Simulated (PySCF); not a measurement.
Geometries of 2 isomers of C2H3N3, from PySCF, PBE0-D3(BJ)/def2-SVP geometry optimisation, gas phase. One conformer each, no zero-point energy, no frequencies.

**Question.** Which isomer lies lower at this level?
A.
```xyz
8
angstrom
C      1.210   -0.009   -0.341
N      0.584    1.080    0.170
C     -0.638    0.645    0.374
N     -0.725   -0.646   -0.002
N      0.450   -1.081   -0.461
H      2.259   -0.016   -0.634
H     -1.477    1.211    0.780
H     -1.524   -1.268    0.030
```
B.
```xyz
8
angstrom
C     -0.888    0.315    0.523
C      0.187    0.700   -0.246
N      0.835   -0.465   -0.470
N      0.219   -1.492    0.109
N     -0.823   -1.027    0.710
H     -1.690    0.917    0.944
H      0.529    1.656   -0.631
H      1.684   -0.627   -0.999
```

**Answer.** A. That is `C1=NC=NN1`, 17.7 kcal/mol below the other.

```json
{"SMILES": "c1nc[nH]n1", "atoms numbered as above": "[cH:1]1[n:2][cH:3][nH:4][n:5]1", "E (Eh)": "-241.80870", "relative (kcal/mol)": "0.0", "relative (kJ/mol)": "0.0", "dipole (D)": "2.97"}
{"SMILES": "c1c[nH]nn1", "atoms numbered as above": "[cH:1]1[cH:2][nH:3][n:4][n:5]1", "E (Eh)": "-241.78047", "relative (kcal/mol)": "17.7", "relative (kJ/mol)": "74.1", "dipole (D)": "4.46"}
```

Cost: of two timed runs behind this (PBE0-D3(BJ)/def2-SVP geometry optimisation; inputs of 8 atoms), the shorter took 18 s of wall time and the longer 20 s, on one thread of Arm Neoverse V1 or Arm Neoverse V2. The hosts were shared, so the times are rough.
